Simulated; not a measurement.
The input, for the program:

```yaml
crystal:
  periodic: [false, false, false]
  atoms:
    - {symbol: Si, position_ang: [0.000000, -0.036792, 1.649022]}
    - {symbol: Ge, position_ang: [0.000000, -0.003695, -0.646339]}
    - {symbol: H, position_ang: [0.000000, 1.291472, 0.631435]}
basis:
  gaussian: {orbitals: cc-pVDZ}
magnetization: {spin_polarized: true, initial_magnetization: 3}
hamiltonian: {xc: {name: B3LYP}}
```

```sh
$ dft run in.yaml --threads 1 --pin off --events-out ev --progress --plain --max-ram 2393MiB
```

Problem. Roughly how long does this take on 1 thread of Arm Neoverse V1, shared host, and how much host memory?

Solution. 9 s wall and 0.13 GiB.

```
558 factors; integrals over basis functions are off by at most 1.3e-3 eV
mean field evaluation 1: about -64408.3148 eV, gradient 6.9e0 eV
mean field evaluation 2: about -64408.4765 eV, gradient 5.6e0 eV
mean field evaluation 4: about -64408.7641 eV, gradient 9.5e-1 eV
mean field evaluation 8: about -64408.7849 eV, gradient 1.8e-2 eV
mean field evaluation 16: about -64408.7849 eV, gradient 1.7e-4 eV
mean field evaluation 32: about -64408.8962 eV, gradient 5.9e-5 eV
mean field evaluation 64: about -64408.7966 eV, gradient 2.6e-1 eV
mean field -64408.89619600 eV, -2366.9832772853 hartree, gradient 2.3e-6 eV, S^2 3.757358; 4 other end points of the search recorded, 0 dependent functions left out
reference -64408.89637891 eV, -2366.9832840071 hartree; 25, 22 occupied and 25, 28 virtual orbitals, 558 factors
Total energy: -64408.89637891 eV, -2366.9832840071 hartree
```
